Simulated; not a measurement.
System: rock-salt SnTe (cubic form, which distorts at low temperature). Method: revPBE (plane waves, PAW).

Run with plane-wave cutoff 520 eV, 10×10×10 k mesh, Fermi–Dirac smearing 0.01 eV, scalar-relativistic PAW data made under PBE.

Response to compression and expansion:

```tsv
V (Å³/atom)	P (GPa)	direct gap at Γ (eV)
31.756	2.56	5.455
32.432	1.62	5.352
33.107	0.75	5.251
33.783	-0.04	5.153
34.459	-0.75	5.058
35.134	-1.38	4.965
35.810	-1.95	4.874
```

The fundamental gap (0.14 eV at the equilibrium volume, with added k points) lies elsewhere than Γ–Γ.

Note: symmetry holds this phase in the static calculation, where it need not be a minimum.

Spin–orbit coupling is not included; it can close the smallest gap of 0.14 eV.
